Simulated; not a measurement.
## Structure relaxation of Nb3Tl

These are results of DFT PBE, scalar-relativistic, plane waves, PAW, not measurements.

Nb3Tl was placed on the BiF3 (D0_3) structure type (Fm-3m, No. 225), with Tl in place of Bi, Nb in place of F, at a guessed volume.

Input of the last, converged step (default PAW datasets):

```yaml
crystal:
  lattice:
    - [0.0, 3.3739986775, 3.3739986775]
    - [3.3739986775, 0.0, 3.3739986775]
    - [3.3739986775, 3.3739986775, 0.0]
  atoms:
    - { symbol: Nb, position: [0.5, 0.5, 0.5] }
    - { symbol: Nb, position: [0.25, 0.25, 0.25] }
    - { symbol: Nb, position: [0.75, 0.75, 0.75] }
    - { symbol: Tl, position: [0.0, 0.0, 0.0] }
basis:
  ecutwfc: 420
kpoints:
  mp_grid: { grid: [12, 12, 12] }
hamiltonian:
  xc: pbe
scf:
  occupations: { method: gaussian, width: 0.1 }
output:
  forces: true
  stress: true
  eigenvalues: true
relax:
  adjacent_minimum: "off"
  f_tol: 0.01
  max_steps: 80
  cell: { stress_tol: 0.05 }
```

Launched as:

```bash
dft run input.yaml --threads 1 --pin off --max-ram 2560MiB --backend cpu --events-out ev --progress --plain --runs-dir out
```

The run took 69 s on 1 thread of Arm Neoverse N1, with other jobs on the host, peak memory 0.43 GiB.

The program printed at the end:

```
SCF converged after 7 iterations
Free energy (F): -25099.734506 eV
Harris-Foulkes:  -25099.734506 eV  (|F-HF|=7.28e-12)
Internal energy: -25099.723181 eV  (E = F + TS)
E sigma→0 (E₀):  -25099.728843 eV
Entropy (-TS):   -0.011325 eV (-2.831 meV/atom)
Fermi energy:    16.885102 eV
--- Per-component energies (eV) ---
  E_band       = -166.762216
  E_kinetic    = 1518.928127
  E_local      = -2827.657451  (includes V_loc(G=0)·N_el)
  E_nonlocal   = 676.510284
  E_hartree    = 923.109012
  E_xc         = -755.439239
  E_vxc        = -779.198312  (∫ρ·V_xc dr)
  E_paw        = -19388.466307  (= ΣΔE_a)
  E_vpaw       = -601.562945  (= ΣTr[D̂ρ^β])
  E_aug_tail   = 0.000056  (compensation charges beyond the density's cutoff)
  E_ewald      = -5246.707662
  E_smearing   = -0.011325  (= −TS)
  E_closure    = 0.000000  (closes the sum)
  Σ components = -25099.734506   (vs F -25099.734506, Δ=0.00e0)
--- Forces (eV/Å), atoms counted from 1 ---
  atom   1  Nb     0.00000000     0.00000000     0.00000000
  atom   2  Nb     0.00000000     0.00000000     0.00000000
  atom   3  Nb     0.00000000     0.00000000     0.00000000
  atom   4  Tl     0.00000000     0.00000000     0.00000000
  max |Σ_I F_I| component: 8.33e-17 eV/Å
--- Stress (GPa, compression-positive) ---
       -0.001969       0.000000       0.000000
        0.000000      -0.001969       0.000000
        0.000000       0.000000      -0.001969
  P = ⅓ Tr σ = -0.0020 GPa (-0.020 kbar)
--- Relaxed structure (3 steps of the walk, 2 accepted, 1 SCFs on fresh bases) ---
  F+E_penalty+E_count = -25099.73450602 eV   max|allowed force component| = 2.220e-16 eV/Å   (the final SCF, on the basis selected at the relaxed cell)
  cell:  # Å, volume = 76.9493 Å³
    - [0.000000, 3.375915, 3.375915]
    - [3.375915, 0.000000, 3.375915]
    - [3.375915, 3.375915, 0.000000]
  atoms:
    - { symbol: Nb, position: [0.5, 0.5, 0.5] }
    - { symbol: Nb, position: [0.25, 0.25, 0.25] }
    - { symbol: Nb, position: [0.750000, 0.750000, 0.750000] }
    - { symbol: Tl, position: [0.000000, 0.000000, 0.000000] }
```

Absolute energies hang on the potentials; compare differences alone.

The result has space group Fm-3m (No. 225). Nb on Wyckoff site b (1 atom of the primitive cell) is coordinated by 8 Nb at 2.92 Å and 6 Tl at 3.38 Å; Nb on Wyckoff site c (2 atoms of the primitive cell) has 4 Nb at 2.92 Å, 4 Tl at 2.92 Å and 6 Nb at 3.38 Å; around Tl lie 8 Nb at 2.92 Å and 6 Nb at 3.38 Å.

Against the elements it lies at 0.32 eV/atom. The zero of energy is the elements' standard structures at the same level; no fitted shifts are applied.

For metals, differences of a few meV/atom aren't resolved. Spin–orbit coupling is left out.

Symmetry constrained the relaxation, so the result can be a saddle point.